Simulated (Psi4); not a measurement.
Input for Psi4:
```
memory 2 GB

molecule mol {
2 1
O    -0.590657   -0.019005    0.259309
O     0.590657    0.019005   -0.259309
H    -1.289471   -0.034173   -0.463518
H     1.289471    0.034173    0.463518
}

set {
  basis def2-sv(p)
  reference rhf
}

energy('mp2')
print_variables()
```

Task: What total energy does MP2/def2-SV(P) in Psi4 give?

Result: -149.8503 Eh

Task: What is the computed number of basis functions (MP2/def2-SV(P))?

Result: 32
